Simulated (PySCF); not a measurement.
# C3H3N (E-propargylimine): levels of theory compared

Wanted: a comparison of 6 runs (HF/3-21G, CAM-B3LYP/def2-SVPD, M06-2X/def2-SVPD, PBE0/def2-SVPD, revPBE/def2-SVPD, wB97X/def2-SVPD) of C3H3N (E-propargylimine). Input form: a Python script.

The calculation is run with PySCF 2.14.0.

3 further runs of the same task are left out: 3 set aside as unsound or not needed.

## 1. Starting point

C3H3N: 7 atoms, total charge 0, spin state singlet. As SMILES, `[H]/N=C/C#C`. The shape is that of a PBE0-D4/def2-TZVP optimisation.

Bond lengths: N2–C3 1.269 Å, C3–C4 1.429 Å, C4–C5 1.201 Å, H1–N2 1.019 Å, C3–H6 1.096 Å, C5–H7 1.065 Å. Angles: N2–C3–C4 121.8°, C3–C4–C5 176.6°, N2–C3–H6 123.7°, C4–C3–H6 114.5°, H1–N2–C3 110.0°, C4–C5–H7 178.7°.

## 2. The energy at HF/3-21G (run 1)

Input file run.py:

```python
from pyscf import gto

mol = gto.M(
    atom='''
H    0.841710  -2.014980   1.203370
N    0.102900  -1.529480   0.695820
C    0.496610  -0.371020   0.360310
C   -0.343680   0.528040  -0.365300
C   -0.996310   1.332180  -0.974190
H    1.491240   0.025700   0.594490
H   -1.592480   2.029580  -1.514510
''',
    verbose=4,
    basis='3-21g',
    spin=0,
    max_memory=1860,
)

mf = mol.RHF()
mf.conv_tol = 1e-10
mf.kernel()
if not mf.converged:
    mf = mf.newton().run(mf.mo_coeff, mf.mo_occ)

etot = mf.e_tot
print(f'total energy: {etot:.8f} hartree')
```

On the command line:

```
$ OMP_NUM_THREADS=1 python run.py
```

Log:

```text
PySCF version 2.14.0

[... 67 lines left out ...]
converged SCF energy = -168.74665547869
total energy: -168.74665548 hartree
```

Wall time 0.64 s (1 thread of Arm Neoverse V2, shared host); peak memory 0.12 GiB.

## 3. A single-point energy at CAM-B3LYP/def2-SVPD (run 2)

Input file input.py:

```python
from pyscf import gto, dft

mol = gto.Mole()
mol.atom = '''
H    0.841710  -2.014980   1.203370
N    0.102900  -1.529480   0.695820
C    0.496610  -0.371020   0.360310
C   -0.343680   0.528040  -0.365300
C   -0.996310   1.332180  -0.974190
H    1.491240   0.025700   0.594490
H   -1.592480   2.029580  -1.514510
'''
mol.verbose = 3
mol.max_memory = 1860
mol.basis = 'def2-svpd'
mol.build()

mf = dft.RKS(mol)
mf.xc = 'cam-b3lyp'
mf.grids.level = 5
mf.conv_tol = 1e-10
mf.kernel()
if not mf.converged:
    mf = mf.newton().run(mf.mo_coeff, mf.mo_occ)

e_final = mf.e_tot
print('E(%s) = %.9f' % ('CAM-B3LYP', e_final))
```

On the command line:

```
$ OMP_NUM_THREADS=1 python input.py
```

Log:

```text
converged SCF energy = -170.563363264577
E(CAM-B3LYP) = -170.563363265
```

Run time: 26 s. Hardware: 1 thread of Arm Neoverse V2, shared host; peak memory 0.53 GiB.

Run 3 isn't shown in full; the table further down has it.

## 4. The energy at PBE0/def2-SVPD (run 4)

Input file calc.py:

```python
# E-propargylimine
from pyscf import gto, dft

system = gto.M(
    atom='''
H      1.590601    -3.807760     2.274040
N      0.194453    -2.890298     1.314909
C      0.938457    -0.701126     0.680887
C     -0.649461     0.997851    -0.690317
C     -1.882753     2.517455    -1.840952
H      2.818035     0.048566     1.123423
H     -3.009351     3.835350    -2.862009
''',
    spin=0,
    max_memory=1860,
    unit='bohr',
    verbose=3,
    basis='def2-svpd',
)

myscf = dft.RKS(system, xc='pbe0')
myscf.grids.level = 5
myscf.conv_tol = 1e-10
myscf.kernel()
if not myscf.converged:
    myscf = myscf.newton().run(myscf.mo_coeff, myscf.mo_occ)

energy = myscf.e_tot
print('E = %.10f Eh' % energy)
```

On the command line:

```
$ OMP_NUM_THREADS=1 python calc.py
```

Log:

```text
converged SCF energy = -170.447990667581
E = -170.4479906676 Eh
```

It took 16 s on 1 thread of Arm Neoverse V2, shared host; peak memory 0.52 GiB.

Run 5 isn't shown in full; the table further down has it.

## 5. The energy at wB97X/def2-SVPD (run 6)

Input file start.xyz:

```xyz
7
C3H3N
H      0.841710    -2.014980     1.203370
N      0.102900    -1.529480     0.695820
C      0.496610    -0.371020     0.360310
C     -0.343680     0.528040    -0.365300
C     -0.996310     1.332180    -0.974190
H      1.491240     0.025700     0.594490
H     -1.592480     2.029580    -1.514510
```

Input file run.py:

```python
# E-propargylimine
from pyscf import gto, dft

mol = gto.Mole()
mol.atom = 'start.xyz'
mol.verbose = 3
mol.charge = 0
mol.spin = 0
mol.basis = 'def2-svpd'
mol.max_memory = 1860
mol.build()

myscf = dft.RKS(mol)
myscf.xc = 'wb97x'
myscf.grids.level = 5
myscf.conv_tol = 1e-10
myscf.kernel()
if not myscf.converged:
    myscf = myscf.newton().run(myscf.mo_coeff, myscf.mo_occ)

energy = myscf.e_tot
print('Final energy', energy)
```

On the command line:

```
$ OMP_NUM_THREADS=1 python run.py
```

Log:

```text
converged SCF energy = -170.603723221498
Final energy -170.6037232214976
```

Wall time 25 s (1 thread of Arm Neoverse V2, shared host); peak memory 0.52 GiB.

## 6. Overview of the runs

```tsv
run	level	integration grid	energy (Eh)	dipole moment (D)	HOMO energy (eV)	LUMO energy (eV)	wall time
1	HF/3-21G	–	-168.746655	2.20	-10.42	3.12	0.64 s
2	CAM-B3LYP/def2-SVPD	5	-170.563363	2.02	-9.49	-0.40	26 s
3	M06-2X/def2-SVPD	5	-170.577521	1.97	-9.38	-0.57	39 s
4	PBE0/def2-SVPD	5	-170.447991	1.95	-8.16	-1.56	16 s
5	revPBE/def2-SVPD	5	-170.616086	1.87	-6.51	-2.47	17 s
6	wB97X/def2-SVPD	5	-170.603723	2.03	-10.53	0.64	25 s
```

## 7. Outcome

```
            quantity          value
 run 6: total energy  -170.60372 Eh
run 6: dipole moment         2.03 D
  run 6: HOMO energy      -10.53 eV
  run 6: LUMO energy        0.64 eV
run 6: HOMO–LUMO gap       11.17 eV
```

What this shows: The dipole moment (its size) runs from 1.87 D (revPBE/def2-SVPD) to 2.20 D (HF/3-21G). The two ends differ in method and basis. The HOMO–LUMO gap runs from 4.05 eV (revPBE/def2-SVPD) to 13.55 eV (HF/3-21G). Totals of different functionals can't be ranked against each other. All runs together took 2.1 min, the longest 39 s.
